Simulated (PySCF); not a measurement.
A mixed set of molecules. Method used: TDDFT CAM-B3LYP/def2-SVPD, vertical, gas phase, core orbitals frozen in the response (PySCF). Geometries: GFN2-xTB; one conformer of each isolated species. Triplets are in the Tamm–Dancoff approximation. 'Strongest' means the level of largest summed f among the lowest 8 singlets; it needn't be the same kind of state in each.

Question: Rank by computed HOMO–LUMO gap, highest first.
A. `C#CC(=O)/C(Cl)=C/[SiH2]C`
B. `C#CC=C`
C. `CS[C@@H](F)C1(F)CC1`
D. `CC(=O)C1=CC=C(Cl)[SiH2]1`
E. `C(C)CCC`
F. `C[C@H]1C[C@@H]([SiH3])C1`
G. `C1=CC=C1`
H. `[SiH2](CCC)C=C`

Answer: E (11.70 eV), F (10.34 eV), H (9.95 eV), C (9.42 eV), B (8.61 eV), A (7.40 eV), D (6.58 eV), G (6.42 eV).

```
                  SMILES  gap (eV)  T1 (eV)  LUMO (eV)  strongest (eV)  first f ≥ 0.01 (nm)    S1 mainly
                   CCCCC     11.70     8.58       1.49            9.66                  142    H→L (92%)
C[C@H]1C[C@@H]([SiH3])C1     10.34     7.12       1.28            8.26                  157    H→L (85%)
            C=C[SiH2]CCC      9.95     4.36       0.90            7.25                  184  H-1→L (52%)
     CS[C@@H](F)C1(F)CC1      9.42     5.18       1.12            8.10                  184    H→L (62%)
                  C#CC=C      8.61     3.51       0.13            7.75                  216  H-1→L (95%)
C#CC(=O)/C(Cl)=C/[SiH2]C      7.40     3.00      -1.76            4.68                  268  H-1→L (81%)
CC(=O)C1=CC=C(Cl)[SiH2]1      6.58     2.16      -1.56            3.77                  329  H-1→L (84%)
                C1=CC=C1      6.42     1.13      -0.46            5.97                  208    H→L (99%)
```

H and L stand for HOMO and LUMO.

- `CCCCC`: Löwdin shares by element: HOMO carbon 68% or more (atoms not listed hold the other 31%); LUMO carbon 44% or more (atoms not listed hold the other 56%).
- `C[C@H]1C[C@@H]([SiH3])C1`: Löwdin shares by element: HOMO carbon 50% or more, silicon 17% (atoms not listed hold the other 33%); LUMO silicon 30%, carbon 12% or more, hydrogen 6% or more (atoms not listed hold the other 52%).
- `C=C[SiH2]CCC`: Löwdin shares by element: HOMO carbon 69% or more, silicon 10% (atoms not listed hold the other 21%); LUMO carbon 65% or more, silicon 10%, hydrogen 6% or more (atoms not listed hold the other 20%).
- `CS[C@@H](F)C1(F)CC1`: Löwdin shares by element: HOMO sulfur 71%, carbon 18% or more; LUMO sulfur 48%, hydrogen 16% or more, carbon 15% or more (atoms not listed hold the other 21%).
- `C#CC=C`: Löwdin shares by element: HOMO carbon 92%; LUMO carbon 83% (atoms not listed hold the other 17%).
- `C#CC(=O)/C(Cl)=C/[SiH2]C`: Löwdin shares by element: HOMO carbon 49% or more, chlorine 29%, oxygen 7%; LUMO carbon 48% or more, oxygen 21% (atoms not listed hold the other 31%).
- `CC(=O)C1=CC=C(Cl)[SiH2]1`: Löwdin shares by element: HOMO carbon 56% or more, chlorine 17% (atoms not listed hold the other 26%); LUMO carbon 62% or more (atoms not listed hold the other 38%).
- `C1=CC=C1`: Löwdin shares by element: HOMO carbon 92%; LUMO carbon 88%.

Cost: 8 timed runs behind this (TDDFT CAM-B3LYP/def2-SVPD; inputs of 8 to 18 atoms) took 5.8 s to 2.5 min of wall time each (median 59 s), on one thread of various Arm Neoverse and Intel Xeon processors (where recorded). Some hosts were shared, so the times are rough.
